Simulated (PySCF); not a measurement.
# UB2PLYP/SBKJC (core potential) run of [AlH3]− (SMILES [AlH3-])

Aim: the energy change on altering one bond length of [AlH3]− at UB2PLYP/SBKJC (core potential), from 2 runs. 

Program for the calculation: PySCF 2.14.0.

8 further runs of the same task are left out: 8 set aside as unsound or not needed.

## (1) Starting point

[AlH3]− has 4 atoms, charge -1, and is taken as a doublet. As SMILES, `[AlH3-]`. The shape comes from GFN2-xTB, which is rough for such elements, and wasn't checked as a minimum.

Bond lengths: Al1–H2 1.684 Å, Al1–H3 1.685 Å, Al1–H4 1.685 Å. Angles: H2–Al1–H3 101.1°, H2–Al1–H4 101.1°, H3–Al1–H4 101.1°.

## (2) The energy at UB2PLYP/SBKJC (core potential)

Input file input.py:

```python
# [AlH3-]
from pyscf import gto, dft, mp

molecule = gto.M(
    atom='''
Al    -0.304359     0.860487    -0.580637
H      0.891800     1.424986     2.313856
H     -2.551338    -1.292308     0.095431
H      1.963898    -0.993164    -1.828669
''',
    basis='sbkjc',
    unit='bohr',
    spin=1,
    charge=-1,
    max_memory=1860,
    verbose=3,
    ecp={'Al': 'sbkjc'},
)

mf = dft.UKS(molecule)
mf.xc = '0.53*HF + 0.47*B88, 0.73*LYP'
mf.conv_tol = 1e-10
mf.grids.level = 5
mf.kernel()
if not mf.converged:
    mf = mf.newton().run(mf.mo_coeff, mf.mo_occ)

pt = mp.MP2(mf).run()
e_tot = mf.e_tot + 0.27 * pt.e_corr
print('PT2 part  %.8f' % (0.27 * pt.e_corr))
print(f'total energy: {e_tot:.8f} hartree')
```

On the command line:

```bash
$ OMP_NUM_THREADS=1 python input.py
```

Output:

```text
WARN: HOMO -0.0705053289527418 >= LUMO -0.0705053289527424

converged SCF energy = -3.67698317676818  <S^2> = 0.75102175  2S+1 = 2.0010215
E(UMP2) = -3.731106797195  E_corr = -0.0541236204268186
E(SCS-UMP2) = -3.7391813511007  E_corr = -0.0621981743325162
PT2 part  -0.01461338
total energy: -3.69159655 hartree
```

Wall time 2.3 s (1 thread of Arm Neoverse V1, shared host); peak memory 0.17 GiB.

## (3) The distorted shape

Input file calc.py:

```python
from pyscf import gto, dft, mp

mol = gto.Mole()
mol.atom = 'Al 0.433478 1.024968 -0.486144; H 1.066458 1.323688 1.045556; H -1.350110 -0.683860 0.050500; H 1.633788 0.044058 -1.146574'
mol.verbose = 3
mol.ecp = {'Al': 'sbkjc'}
mol.charge = -1
mol.spin = 1
mol.basis = 'sbkjc'
mol.max_memory = 1860
mol.build()

calc0 = dft.UKS(mol, xc='0.53*HF + 0.47*B88, 0.73*LYP')
calc0.grids.level = 5
calc0.conv_tol = 1e-10
calc0.kernel()
if not calc0.converged:
    calc0 = calc0.newton().run(calc0.mo_coeff, calc0.mo_occ)

pt = mp.MP2(calc0).run()
etot = calc0.e_tot + 0.27 * pt.e_corr
print('PT2 part  %.8f' % (0.27 * pt.e_corr))
print('E = %.10f Eh' % etot)
```

On the command line:

```bash
$ OMP_NUM_THREADS=1 python calc.py
```

Output:

```text
WARN: HOMO -0.0839568719180255 >= LUMO -0.0839568719180259

converged SCF energy = -3.63037358784176  <S^2> = 0.75604322  2S+1 = 2.0060341
E(UMP2) = -3.69169928846963  E_corr = -0.0613257006278689
E(SCS-UMP2) = -3.70143970673201  E_corr = -0.071066118890246
PT2 part  -0.01655794
E = -3.6469315270 Eh
```

Run time: 2.6 s. Hardware: 1 thread of Arm Neoverse V1, shared host; peak memory 0.17 GiB.

## (4) Results

At UB2PLYP/SBKJC (core potential):

```
                                                                 quantity        value
                                                first shape: total energy  -3.69160 Eh
    first shape: HOMO energy (SCF part's orbitals) (highest over α and β)     -0.12 eV
     first shape: LUMO energy (SCF part's orbitals) (lowest over α and β)      4.42 eV
                                                        first shape: ⟨S²⟩        0.751
                                            distorted shape: total energy  -3.64693 Eh
distorted shape: HOMO energy (SCF part's orbitals) (highest over α and β)     -0.71 eV
 distorted shape: LUMO energy (SCF part's orbitals) (lowest over α and β)      3.81 eV
                                                    distorted shape: ⟨S²⟩        0.756
       energy change with the Al1–H3 bond stretched from 1.685 to 2.528 Å     1.215 eV
```

With the Al1–H3 bond stretched from 1.685 to 2.528 Å the energy rises by 1.22 eV (117 kJ/mol). The first shape isn't relaxed at this level, so the change isn't measured from a minimum.
